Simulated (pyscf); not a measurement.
**Routes from SiH₄ + HF**

Candidate steps break at most two bonds and form at most two. Each was searched with GFN2-xTB (tblite) first. Single points on ωB97X-D3(BJ)/def2-SVP structures (PySCF, gas phase). Energies: ωB97M-D3(BJ)/def2-TZVP, eV, from the separated reactants, singlet surface; ΔG‡ with ideal gas, 1 atm, RRHO with modes under 100 cm⁻¹ raised to 100, one conformer, R ln 2 for chiral ones without a mode under 150 cm⁻¹.

```tsv
products	type	ΔE‡	ΔE	ΔG‡ 298 K	ΔG‡ 900 K	ν‡ (cm⁻¹)
F–SiH₃ + H₂	four-centre exchange	1.36	-1.12	1.66	2.38	1215i
SiH₄ + HF	four-centre exchange	2.91	0.00	3.06	3.63	2582i
```

Plain bond fissions and candidates not yet searched are not listed, and one of them may be faster. Each barrier is that of the saddle found; lower ones may exist.
